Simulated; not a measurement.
Input:

Input:
```yaml
crystal:
  periodic: [false, false, false]
  atoms:
    - {symbol: O, position_ang: [0.04506196, -0.76326742, -0.00033480]}
    - {symbol: C, position_ang: [0.02554004, 0.62401008, 0.00008452]}
    - {symbol: C, position_ang: [1.39881450, -1.38514142, -0.00460205]}
    - {symbol: C, position_ang: [-1.41891819, 1.12299125, 0.00459498]}
    - {symbol: H, position_ang: [0.56425370, 1.02806812, 0.88086636]}
    - {symbol: H, position_ang: [0.55890179, 1.02852619, -0.88373893]}
    - {symbol: H, position_ang: [1.91752030, -0.92164996, -0.88283989]}
    - {symbol: H, position_ang: [1.92283869, -0.92210516, 0.87071378]}
    - {symbol: H, position_ang: [-1.94842248, 0.75240963, -0.87706723]}
    - {symbol: H, position_ang: [-1.94306535, 0.75195111, 0.88926030]}
    - {symbol: H, position_ang: [-1.46514037, 2.21777999, 0.00501936]}
basis:
  gaussian:
    orbitals: STO-3G
hamiltonian:
  xc: {name: PBE0}
total_charge: -1
```

What final total energy does it print?

-190.82928 Eh (PBE0/STO-3G). The basis has 27 functions.
